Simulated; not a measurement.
## Relaxing CsNa3

Computed with DFT PBE, scalar-relativistic, plane waves, PAW. Cutoff 420 eV, Γ-centred k mesh, Gaussian smearing, no spin polarisation in the final step.

The start puts CsNa3 on the Ni3Sn (D0_19) structure type (P6_3/mmc, No. 194), with Cs in place of Sn, Na in place of Ni, at a guessed volume.

```yaml
crystal:
  lattice:
    - [7.92840, 0.00000, 0.00000]
    - [-3.96420, 6.86620, 0.00000]
    - [0.00000, 0.00000, 6.36377]
  atoms:
    - { symbol: Cs, position: [0.33333, 0.66667, 0.25000] }
    - { symbol: Cs, position: [0.66667, 0.33333, 0.75000] }
    - { symbol: Na, position: [0.83300, 0.66600, 0.25000] }
    - { symbol: Na, position: [0.16700, 0.83300, 0.75000] }
    - { symbol: Na, position: [0.33400, 0.16700, 0.25000] }
    - { symbol: Na, position: [0.16700, 0.33400, 0.75000] }
    - { symbol: Na, position: [0.83300, 0.16700, 0.25000] }
    - { symbol: Na, position: [0.66600, 0.83300, 0.75000] }
```

Steps on the 6×6×6 mesh (8 atoms). 11 of 14 steps are shown, and the free energy counts from the last. Trial steps that were taken back and renewals of the plane-wave basis can be among the rows.

```tsv
step	ΔF (meV/atom)	V (Å³/atom)	P (GPa)	largest force component (eV/Å)
1	90.2	43.30	1.68	0.209
2	62.9	45.66	1.15	0.158
3	28.3	51.57	0.24	0.076
5	15.4	55.85	-0.08	0.003
6	9.5	55.11	0.00	0.006
7	8.1	55.90	-0.11	0.005
8	7.3	54.79	-0.01	0.004
9	2.9	54.79	0.16	0.003
10	0.8	55.96	0.14	0.027
12	0.0	57.60	-0.01	0.005
14	0.0	57.43	0.00	0.000
```

A final relaxation ran on a 6×6×6 mesh. The relaxed crystal, P6_3/mmc (No. 194):

Space group P6_3/mmc (No. 194). a = 9.393 Å, b = 9.393 Å, c = 6.013 Å, α = 90.00°, β = 90.00°, γ = 120.00°
```
atom site symmetry x y z
  Cs    2c      -6m2  0.3333  0.6667  0.2500
  Na    6h mm2  0.8697  0.7394  0.2500
```

```json
{
  "Volume per atom": "57.43 Å³",
  "Density": "1.46 g/cm³",
  "Energy over the elements": "0.04 eV/atom",
  "Gap on the 6×6×6 mesh": "0 eV (a metal)"
}
```

The zero of energy is the elements' standard structures at the same level; no fitted shifts are applied.

The final run used a 6×6×6 mesh on its 8-atom cell and 0.10 eV smearing. The k mesh leaves about 4 meV/atom of noise in metals.

A structure relaxed within its symmetry needn't be a true minimum.

Cost: 3 runs of about 8.9 core-minutes in all, on Arm Neoverse V2 (shared hosts).